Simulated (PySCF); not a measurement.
These compounds are isomers of formula C$_{3}$H$_{5}$N$_{3}$.

A. `Cn1cnnc1`
B. SMILES Cc1cnn[nH]1
C. `c1n(C)ncn1`

Spectrum 1. ¹³C{¹H} NMR (computed): δ 155.5 (CH), 147.4 (CH), 36.4 (CH3).

Spectrum 2. ¹³C{¹H} NMR (computed): δ 146.2 (CH), 31.0 (CH3).

Spectrum 3. ¹³C{¹H} NMR (computed): δ 137.9 (C), 135.1 (CH), 10.1 (CH3).

[PySCF: shielding tensors at PBE0/pcSseg-1 (GIAO); geometry from GFN2-xTB; spin–spin couplings from B3LYP/pcJ-1 (spin–dipole term left out of most H,H and C,H couplings); one averaged value for each set of equivalent atoms; relativity neglected; no solvent; a single conformation]

Shifts are taken against calculated references (same method and geometry level): ¹³C vs TMS. Shifts are as computed. Against solution values, carbons near 30 ppm lie about +3 ppm off and those near 130 ppm about +5 ppm. Of 1211 compounds with measured shifts, 218 miss one by over three times the rms of a fit or turn the order of signals round; such compounds aren't used in these exercises.

Q: Which spectrum belongs to which compound?

A: 1–C, 2–A, 3–B.

- Spectrum 1 (C): 3 ¹³C signals; δC 36.4 is a methyl carbon bonded to N; δC 155.5 is an aromatic CH between two ring heteroatoms.
- Spectrum 2 (A): 2 ¹³C signals; δC 31.0 is a methyl carbon bonded to N; δC 146.2 is an aromatic CH between two ring heteroatoms.
- Spectrum 3 (B): 3 ¹³C signals; δC 10.1 is a methyl carbon on an aromatic ring; δC 137.9 is a substituted aromatic carbon next to a ring nitrogen.

Wall-clock times with 11 atoms in the input: PBE0/pcSseg-1 NMR shielding (3 runs), 7.6 to 9.9 s each; B3LYP/pcJ-1 indirect spin-spin coupling (3 runs), 17 to 31 s each. They ran on one thread of AMD EPYC 9R14 (where recorded). The times give a sense of scale, and aren't a controlled comparison. Some hosts were shared with other jobs.
